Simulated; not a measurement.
H₂Si–B, doublet: stretch scan

Starting geometry (PBE0/def2-TZVP stationary point for this spin, not checked as a minimum):

```yaml
atoms:
  - { symbol: Si, position_ang: [-0.0850, 0.0000, 0.4943] }
  - { symbol: B, position_ang: [0.0885, 0.0000, -1.4519] }
  - { symbol: H, position_ang: [0.7098, -1.2068, 0.8997] }
  - { symbol: H, position_ang: [0.7098, 1.2068, 0.8997] }
```

From there B2 moves along the line of the two atoms named below, all else staying in place; atoms are numbered as listed. Energies are in eV, counted from the starting geometry at the same level.

Basis 6-31G. Correlated methods freeze the noble-gas cores. Prefix R: restricted or restricted open-shell reference; prefix U: unrestricted.

Unrestricted rows (U) aren't spin-pure: their determinants' ⟨S²⟩ exceeds S(S+1) by up to 0.48, so they mix in states of higher spin, at the starting point too. Coupled cluster chose its determinant by a search with trial CCSD, here up to 0.33 eV above the lowest Hartree–Fock solution of its kind.

Full CI is exact within this basis and frozen core; it isn't the basis-set limit. The frozen core follows each run's orbitals, which can shift R against U totals by a few meV.

```
distance Si1-B2 (Å)  UCCSD
              1.532  2.740
              1.728  0.634
              1.954  0.000
              2.109  0.021
              2.442  0.415
              2.747  0.866
              3.119  1.378
              3.597  1.804
              4.362  2.006
              5.167  2.058
              6.513  2.079
```

Estimate the full CI curve in 6-31G from this one, knowing how UCCSD errs.

The computed full CI values, in eV from the starting point, and the error of UCCSD against them:
```json
{"distance Si1-B2 (Å)": "1.532", "full CI": "2.779", "UCCSD less full CI": "-0.039"}
{"distance Si1-B2 (Å)": "1.728", "full CI": "0.649", "UCCSD less full CI": "-0.015"}
{"distance Si1-B2 (Å)": "1.954", "full CI": "0.000", "UCCSD less full CI": "0.000"}
{"distance Si1-B2 (Å)": "2.109", "full CI": "0.032", "UCCSD less full CI": "-0.011"}
{"distance Si1-B2 (Å)": "2.442", "full CI": "0.461", "UCCSD less full CI": "-0.046"}
{"distance Si1-B2 (Å)": "2.747", "full CI": "0.918", "UCCSD less full CI": "-0.052"}
{"distance Si1-B2 (Å)": "3.119", "full CI": "1.426", "UCCSD less full CI": "-0.048"}
{"distance Si1-B2 (Å)": "3.597", "full CI": "1.889", "UCCSD less full CI": "-0.085"}
{"distance Si1-B2 (Å)": "4.362", "full CI": "2.151", "UCCSD less full CI": "-0.145"}
{"distance Si1-B2 (Å)": "5.167", "full CI": "2.207", "UCCSD less full CI": "-0.149"}
{"distance Si1-B2 (Å)": "6.513", "full CI": "2.229", "UCCSD less full CI": "-0.150"}
```

The error spans 0.150 eV and is largest, -0.150 eV, at 6.513 Å.

These errors take the starting point as zero, where UCCSD itself lies 0.192 eV above full CI in total energy. In total energy its miss is smallest, 0.042 eV, at 6.513 and largest, 0.192 eV, at 1.954 Å. So where the relative error is largest, the method lies nearer the reference than at the start.

Timing: 242 timed runs behind this (inputs of 4 atoms; 1 unconverged or failed) lasted 0.28 s to 1.9 min of wall time each (median 2.9 s), on 1 to 2 threads of AMD EPYC 7R13, plus one NVIDIA H100 GPU for 44 of the runs. For example: PBE0/6-31G (11 runs), 0.85 to 4 s each on one thread; PBE/6-31G (11 runs), 0.53 to 10 s each on one thread. Launch command of the longest: `dft run in.yaml --threads 2 --pin off --events-out ev --progress --plain --max-ram 16896MiB --backend cuda --devices 0, --max-vram 18GiB`. Each time covers all that its run computed. The hosts and some GPUs were shared with other jobs. The program was a development build.
